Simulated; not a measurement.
Job for the program: R-CCSD(T)/aug-cc-pV(T+d)Z on SiH4 (SMILES [SiH4]) with ghost functions, monomers drawn apart or pushed together. Files ending in .json are basis or fitting sets from the Basis Set Exchange.

Input:
```yaml
crystal:
  periodic: [false, false, false]
  atoms:
    - {symbol: Si, position_ang: [-0.83312627, -1.03441130, 6.04213531]}
    - {symbol: H, position_ang: [-0.96990787, 0.43520574, 6.12264726]}
    - {symbol: H, position_ang: [-1.81425600, -1.58182390, 5.07937340]}
    - {symbol: H, position_ang: [-1.07085725, -1.63077831, 7.37693230]}
    - {symbol: H, position_ang: [0.53540559, -1.38399992, 5.59557633]}
basis:
  gaussian:
    orbitals: aug-cc-pV_T+d_Z.json
    ghost_atoms:
      - {symbol: Cl, position_ang: [0.62551507, 1.13809305, -0.22468063]}
      - {symbol: H, position_ang: [1.11864222, -0.03363166, -0.05764518]}
magnetization: {spin_polarized: false}
correlation: {method: ccsd_t, electrons: outside_noble_gas}
scf: {lower_state_search: off}
```

Program output:

```
WARN dft: RAYON_NUM_THREADS=2 ignored (pool sized by the plan → 2); use --threads N
Functional definition: HF
these checks for a lower state are left out or cut short: stability, starts, cluster_reference, orbital_swaps, neighbouring_geometries, increment
integrals: 1.10 GiB planned
1258 factors; integrals over basis functions are off by at most 1.4e-3 eV
mean field: 0.53 GiB planned
mean field evaluation 1: about -7925.0107 eV, gradient 1.0e1 eV
mean field evaluation 2: about -7925.0109 eV, gradient 1.0e1 eV
mean field evaluation 4: about -7925.6907 eV, gradient 3.8e-1 eV
mean field evaluation 8: about -7925.6917 eV, gradient 4.1e-5 eV
mean field -7925.69170463 eV, -291.2637979185 hartree, gradient 8.1e-7 eV, S^2 0.000000; 0 other end points of the search recorded, 0 dependent functions left out
5 core orbitals not correlated
reference -7925.69170463 eV, -291.2637979185 hartree; 4, 4 occupied and 216, 216 virtual orbitals, 1258 factors
second order -3.96140214 eV of doubles, -0.00000000 eV of singles
coupled cluster: 3.35 GiB planned
cycle   1  -4.54086331 eV  change   -5.8e-1 eV  update   5.4e-2
cycle   2  -4.75775057 eV  change   -2.2e-1 eV  update   1.9e-2
cycle   3  -4.76319754 eV  change   -5.4e-3 eV  update   4.4e-3
cycle   4  -4.76147057 eV  change    1.7e-3 eV  update   1.5e-3
cycle   5  -4.76114696 eV  change    3.2e-4 eV  update   4.4e-4
cycle   6  -4.76113952 eV  change    7.4e-6 eV  update   1.0e-4
cycle   7  -4.76115234 eV  change   -1.3e-5 eV  update   2.4e-5
cycle   8  -4.76115688 eV  change   -4.5e-6 eV  update   5.8e-6
perturbative correction -0.10924922 eV, -0.0040148348 hartree
Total energy: -7930.56211073 eV, -291.4427820412 hartree
Checks for a lower state left out: stability, starts, cluster_reference, orbital_swaps, neighbouring_geometries, increment
```

The run converged.

Cost: about 40 core-seconds (a rough figure).
